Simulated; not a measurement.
# Reading a saddle point

A first-order saddle point of C2H6FNO, closed shell, PBE0-D4/def2-TZVP, with one imaginary mode of 1074i cm⁻¹:

```xyz
11
angstrom
H 0.2842 0.1601 1.5698
C 0.5701 -0.7059 0.5183
C -0.0718 0.0881 -0.4569
N -0.8548 -0.3836 -1.4214
O -0.0044 1.3897 -0.3967
H 0.2000 1.5983 0.5829
F 0.2388 1.2303 2.0393
H 1.6339 -0.4924 0.6114
H 0.3367 -1.7652 0.5057
H -1.4343 0.2487 -1.9467
H -0.8985 -1.3680 -1.6056
```

Program: an electronic-structure code. Basis: def2-TZVPP and def2-QZVPP. Cores are frozen in the correlated methods. Extrapolation: Hartree–Fock as exp(−7.88 √X), correlation as X^−2.97.

(1) Which contacts change along the imaginary mode, and what lies on either side? (Judge from chemistry; the calculation decides.)

(2) Which side is lower, and how far does the saddle lie above each? (To be estimated.)

No T1 diagnostic of these runs exceeds 0.015.

## Answers

(1) Computed: The step is C₂H₅NO (CC(N)=O) + HF → C₂H₅NO (C=C(N)O) + HF, with the molecules in contact on both sides. Shortening one way: H1–F7, O5–H6; lengthening the same way: H1–C2, H6–F7.
```
 pair  one side (Å)  saddle (Å)  other side (Å)
H1–F7          2.63        1.17            0.96
O5–H6          1.58        1.02            0.97
H1–C2          1.09        1.39            1.88
H6–F7          0.96        1.50            2.18
```

(2) Computed: The side with H1–C2, H6–F7 short is lower by 29.16 kcal/mol; the saddle lies 38.89 kcal/mol above it and 9.73 kcal/mol above the other (CCSD(T) at an estimated basis limit (MP2 extrapolated from triple and quadruple zeta, plus CCSD(T) − MP2 in triple zeta); electronic energies).

For scale, one of the runs: CCSD(T)/def2-TZVPP, 239 basis functions (an equivalent command: `dft run in.yaml --threads 4`). Time: 2.5 min of wall clock on 4 CPU threads; the host was shared. Peak host memory: 5 GiB.
